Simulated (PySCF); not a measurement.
Gas-phase reaction: Cl2 + 2 C2H3 (vinyl) + C2Cl4 → 3 t-C2H2Cl2

Computed with PySCF (xtb for GFN2) and rigid-rotor harmonic-oscillator thermochemistry at 1 bar. † marks an energy on the PBE0/def2-TZVP geometry and frequencies; other levels use their own. 6-31G* has spherical d functions here. Open shells (unrestricted): C2H3 (vinyl) (multiplicity 2); the rest are closed-shell singlets. GFN2 has no spin-polarisation term. B3LYP is the form with VWN-RPA correlation. The harmonic model lacks anharmonicity and excited electronic states, which grow with temperature; levels with a mode under 35 cm⁻¹ are left out. Soft modes under 120 cm⁻¹ make the harmonic entropy rough for C2Cl4.

```json
[
 {"level": "B3LYP/6-31G*", "ΔE electronic, kJ": "-614", "ΔH°(298 K), kJ": "-589", "ΔS°(298 K), J/K": "-160", "ΔG°(2500 K), kJ": "-181"},
 {"level": "B3LYP/def2-TZVP†", "ΔE electronic, kJ": "-573", "ΔH°(298 K), kJ": "-548", "ΔS°(298 K), J/K": "-161", "ΔG°(2500 K), kJ": "-140"},
 {"level": "GFN2-xTB", "ΔE electronic, kJ": "-646", "ΔH°(298 K), kJ": "-624", "ΔS°(298 K), J/K": "-164", "ΔG°(2500 K), kJ": "-207"},
 {"level": "M06-2X/def2-TZVP†", "ΔE electronic, kJ": "-596", "ΔH°(298 K), kJ": "-572", "ΔS°(298 K), J/K": "-161", "ΔG°(2500 K), kJ": "-163"},
 {"level": "PBE/def2-SVP", "ΔE electronic, kJ": "-603", "ΔH°(298 K), kJ": "-580", "ΔS°(298 K), J/K": "-162", "ΔG°(2500 K), kJ": "-167"},
 {"level": "PBE/def2-TZVP†", "ΔE electronic, kJ": "-584", "ΔH°(298 K), kJ": "-560", "ΔS°(298 K), J/K": "-161", "ΔG°(2500 K), kJ": "-151"},
 {"level": "PBE0/def2-QZVP†", "ΔE electronic, kJ": "-588", "ΔH°(298 K), kJ": "-564", "ΔS°(298 K), J/K": "-161", "ΔG°(2500 K), kJ": "-155"},
 {"level": "LDA/def2-TZVP†", "ΔE electronic, kJ": "-649", "ΔH°(298 K), kJ": "-625", "ΔS°(298 K), J/K": "-161", "ΔG°(2500 K), kJ": "-216"}
]
```
ΔH° is lowest at LDA/def2-TZVP† and highest at B3LYP/def2-TZVP†. No reference value is set beside these.
